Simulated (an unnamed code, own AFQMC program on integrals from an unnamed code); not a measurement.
AFQMC on a folder of integrals that the unnamed code wrote.

```yaml
crystal:
  periodic: [false, false, false]
  atoms:
    - {symbol: C, position_ang: [-0.704015, -0.938080, 2.126390]}
    - {symbol: O, position_ang: [-0.254108, -0.447718, 0.897579]}
    - {symbol: W, position_ang: [0.277820, 0.888848, -0.269275]}
    - {symbol: C, position_ang: [0.596058, 0.045319, -2.169237]}
    - {symbol: O, position_ang: [1.772006, 1.595124, 0.132393]}
    - {symbol: S, position_ang: [-1.189305, 2.424847, -0.558134]}
    - {symbol: H, position_ang: [-1.665181, -0.471640, 2.396551]}
    - {symbol: H, position_ang: [-0.846838, -2.026658, 2.043609]}
    - {symbol: H, position_ang: [0.035443, -0.735923, 2.917950]}
    - {symbol: H, position_ang: [0.939064, 0.805009, -2.888427]}
    - {symbol: H, position_ang: [-0.335245, -0.406427, -2.547537]}
    - {symbol: H, position_ang: [1.374301, -0.732701, -2.081864]}
basis:
  gaussian: {orbitals: def2-SVP}
total_charge: 1
magnetization: {spin_polarized: true, initial_magnetization: 1}
correlation: {method: ccsd_t, electrons: outside_noble_gas, hamiltonian_folder: ham}
```

```sh
$ dft run in.yaml --threads 1 --pin off --events-out ev --progress --plain --max-ram 24576MiB --backend cuda --devices 0, --max-vram 18GiB
```

afqmc runs on the folder ham with

```
--method phaseless --trial cisd --walkers 400 --populations 10 --least-time 60 --time-step 0.005 --steps-per-block 50 --equilibration-blocks 40 --max-blocks 4000 --target-error 0.00036 --factor-cut 1e-05 --start spin_pure --seed 7642 --release-times 0.24,0.48,0.8,1.2 --release-step 0.04 --release-every 5 --taylor-order 6
```

Times are imaginary, in 1/Eh. The walk had a cap of 493 s. With eight or more populations the least sampling time is a fifth of least-time, and the error comes from their spread. Core potentials past Kr, no spin–orbit coupling.

afqmc prints:

```
orbitals 123  electrons 19 18  factors 1069 of 1334
reference energy -692.33997290 Eh
CCSD correlation -1.01641882 Eh in 24 cycles, weight of the determinant in the CISD state 0.6414
energy of the start -693.268770 Eh
 block  time / (1/Eh)  mean weight  energy / Eh
     1     0.250  0.9986  -693.268320
     2     0.500  1.0014  -693.310955
     3     0.750  0.9992  -693.342393
     4     1.000  0.9989  -693.369375
     5     1.250  0.9980  -693.383219
     8     2.000  1.0000  -693.396089
    15     3.750  1.0013  -693.396363
    36     9.000  0.9996  -693.406777
    57    14.250  0.9976  -693.387971
    71    17.750  0.9999  -693.444638
    78    19.500  0.9991  -693.391972
    99    24.750  1.0022  -693.408163
   120    30.000  1.0001  -693.397119
   141    35.250  0.9989  -693.426420
   162    40.500  1.0011  -693.396039
   183    45.750  1.0025  -693.422942
   204    51.000  0.9982  -693.415507
   225    56.250  0.9984  -693.398080
   239    59.750  1.0010  -693.383686
   246    61.500  1.0011  -693.391237
   267    66.750  1.0011  -693.385730
   288    72.000  1.0006  -693.396177
error from the spread of 10 populations
released: time / (1/Eh)  energy / Eh  error  mean overlap
  0.24  -693.404298  0.001684  0.9946
  0.48  -693.405909  0.001090  0.9912
  0.80  -693.399993  0.003732  1.0142
  1.20  -693.405772  0.001488  0.9957
energy -693.406352 +/- 0.001493 Eh
(rows thinned)
```

The time cap ended the run before it passed its tests.

Against this walk (error 40.6 meV) on the same determinant: CCSD(T) 100.2 meV higher. The error is statistical and leaves out the bias of the constraint. The determinant has ⟨S²⟩ = 1.03, so the low cluster orders mix in higher spin (the high orders can go on to a lower state of that spin), while the walk starts as a pure doublet. None of these is a sure reference here. Released to 1.20 1/Eh the energy moves by 16 ± 57 meV (both errors), within twice the noise.

Cautions: constraint bias not in the error; error above the target (40.6 against 9.8 meV); no spin-orbit coupling; outer-core shells of the metal frozen; higher spins were not checked; raised T1 diagnostic (T1 0.041, weight of the determinant 0.64, largest double 0.04); unrestricted determinant spin contaminated (⟨S²⟩ 1.03 against 0.75); the bias of populations of 40 walkers isn't removed.

The walk took 8.2 min on 1 × NVIDIA H100 80GB HBM3 with 2 threads of AMD EPYC 7R13 Processor (Zen 3), with other jobs on the host (the card was shared). The log's last line is the phaseless energy.
